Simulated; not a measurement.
Input (B2PLYP/def2-TZVPD):

Input:
```yaml
crystal:
  periodic: [false, false, false]
  atoms:
    - {symbol: C, position_ang: [-0.02836015, 1.41842046, -0.00724427]}
    - {symbol: C, position_ang: [1.19433491, 0.68644435, -0.00472030]}
    - {symbol: C, position_ang: [1.21136309, -0.73848915, 0.00256876]}
    - {symbol: C, position_ang: [0.02836015, -1.41842046, 0.00724427]}
    - {symbol: C, position_ang: [-1.19433491, -0.68644435, 0.00472030]}
    - {symbol: C, position_ang: [-1.21136309, 0.73848915, -0.00256876]}
    - {symbol: H, position_ang: [-0.00015783, 2.49931632, -0.01281479]}
    - {symbol: H, position_ang: [2.13358328, 1.22627764, -0.00843243]}
    - {symbol: H, position_ang: [2.15954719, -1.25820662, 0.00428037]}
    - {symbol: H, position_ang: [0.00015783, -2.49931632, 0.01281479]}
    - {symbol: H, position_ang: [-2.13358328, -1.22627764, 0.00843243]}
    - {symbol: H, position_ang: [-2.15954719, 1.25820662, -0.00428037]}
basis:
  gaussian:
    orbitals: def2-TZVPD
hamiltonian:
  xc: {name: B2PLYP}
total_charge: 1
magnetization: {spin_polarized: true, initial_magnetization: 1}
correlation: {electrons: outside_noble_gas}
```

Output:

```
WARN dft: RAYON_NUM_THREADS=4 ignored (pool sized by the plan → 4); use --threads N
Functional definition: B2PLYP
integrals: 0.94 GiB planned
1858 factors; integrals over basis functions are off by at most 1.3e-3 eV
mean field: 2.49 GiB planned
mean field evaluation 1: about -6291.3148 eV, gradient 4.0e1 eV
mean field evaluation 2: about -6291.3722 eV, gradient 4.0e1 eV
mean field evaluation 4: about -6299.1628 eV, gradient 2.6e0 eV
mean field evaluation 8: about -6299.2094 eV, gradient 3.1e-1 eV
mean field evaluation 16: about -6299.2111 eV, gradient 7.9e-5 eV
mean field evaluation 32: about -6299.2077 eV, gradient 1.1e-1 eV
mean field -6299.21105583 eV, -231.4917365432 hartree, gradient 3.8e-6 eV, S^2 0.783448; 2 other end points of the search recorded, 0 dependent functions left out
6 core orbitals not correlated
reference -6299.21122160 eV, -231.4917426353 hartree; 15, 14 occupied and 255, 256 virtual orbitals, 1858 factors
second order -29.12483150 eV of doubles, -0.00000000 eV of singles
Total energy: -6307.07492611 eV, -231.7807284456 hartree
```
